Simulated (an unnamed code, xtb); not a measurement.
**C3H3NO: which of two isomers lies lower**

We compare X, `c1cnoc1`, a singlet, with Y, `c1cocn1`, a singlet. Both are isolated molecules in the gas phase, relaxed with B3LYP-D3(BJ)/def2-SVP.

X (Å):

| atom | x (Å) | y (Å) | z (Å) |
| --- | --- | --- | --- |
| C | -0.8770 | -1.7404 | -0.6712 |
| C | 0.1002 | -2.4406 | 0.0973 |
| C | -1.5712 | -1.0507 | 0.2793 |
| N | -0.0081 | -2.1872 | 1.3790 |
| O | -1.0667 | -1.3070 | 1.4943 |
| H | -1.0317 | -1.7521 | -1.7463 |
| H | 0.8792 | -3.1217 | -0.2462 |
| H | -2.4154 | -0.3649 | 0.2446 |

Y (Å):

```yaml
atoms:
  - { symbol: C, position_ang: [-1.3199, -2.2213, -0.5954] }
  - { symbol: C, position_ang: [-0.0084, -2.3315, -0.2446] }
  - { symbol: C, position_ang: [-0.9693, -0.8425, 0.9768] }
  - { symbol: N, position_ang: [-1.9187, -1.2582, 0.2027] }
  - { symbol: O, position_ang: [0.2231, -1.4464, 0.7669] }
  - { symbol: H, position_ang: [-1.8706, -2.7642, -1.3611] }
  - { symbol: H, position_ang: [0.8313, -2.9337, -0.5782] }
  - { symbol: H, position_ang: [-1.0086, -0.0851, 1.7579] }
```

**Question.** Estimate which is lower in electronic energy at CCSD(T)/def2-SVP + ΔMP2/def2-TZVPP, and by roughly how much.

**Answer.** The CCSD(T)/def2-SVP + ΔMP2/def2-TZVPP calculation puts structure Y lower, by 97.0 kJ/mol.

How the difference moves with the method:

```
                             level               geometry  E(Y) − E(X) (kJ/mol)  departure from the last row (kJ/mol)  job, with rough time for the two
                          GFN2-xTB               GFN2-xTB                  −111.5                                 −14.5                      optimisation
                         HF/STO-3G               GFN2-xTB                   −50.7                                 +46.3              single point, 0.16 s
                r2SCAN-D4/def2-SVP               GFN2-xTB                   −99.3                                  −2.3                 single point, 2 s
             B3LYP-D3(BJ)/def2-SVP  B3LYP-D3(BJ)/def2-SVP                  −100.7                                  −3.7               optimisation, 8.7 s
                       HF/def2-SVP  B3LYP-D3(BJ)/def2-SVP                  −126.8                                 −29.8           part of the CCSD(T) run
                      MP2/def2-SVP  B3LYP-D3(BJ)/def2-SVP                  −106.4                                  −9.4           part of the CCSD(T) run
                  CCSD(T)/def2-SVP  B3LYP-D3(BJ)/def2-SVP                  −104.0                                  −7.0                      single point
CCSD(T)/def2-SVP + ΔMP2/def2-TZVPP  B3LYP-D3(BJ)/def2-SVP                   −97.0                                                       single point, 6 s
```

As drawn, Y has 1 C∷O, 1 C∷N in place of 1 C∷C, 1 N∷O (∷ is an aromatic bond).

None of the levels shown reverses the order. The largest departure from CCSD(T)/def2-SVP + ΔMP2/def2-TZVPP is that of HF/STO-3G, 46.3 kJ/mol. The last row adds to CCSD(T) the change of the MP2 difference between the two basis sets, here +7.0 kJ/mol.

With harmonic frequencies from B3LYP-D3(BJ)/def2-SVP (ideal gas, rigid rotor, one conformer each, 298.15 K, 1 atm): on the last row, ΔE + ΔZPE = −95.2, ΔH = −95.3, ΔG = −95.1 kJ/mol.

Tabulated enthalpies of formation at 298 K are 78.6 kJ/mol for X (CRC Handbook of Chemistry and Physics) and −15.5 kJ/mol for Y (CRC Handbook of Chemistry and Physics), a difference of −94.1 kJ/mol. Calculated less tabulated ΔH, with the same thermal term: GFN2-xTB −15.7, HF/STO-3G +45.1, r2SCAN-D4/def2-SVP −3.5, B3LYP-D3(BJ)/def2-SVP −4.9, HF/def2-SVP −31.0, MP2/def2-SVP −10.6, CCSD(T)/def2-SVP −8.2, CCSD(T)/def2-SVP + ΔMP2/def2-TZVPP −1.2 kJ/mol. Handbook values carry no stated uncertainty.

The correlated steps freeze 5 core orbitals. Programs: unnamed code, xtb 6.7.1; the last row on 4 threads of Intel(R) Xeon(R) Platinum 8488C (Sapphire Rapids) on a shared host.
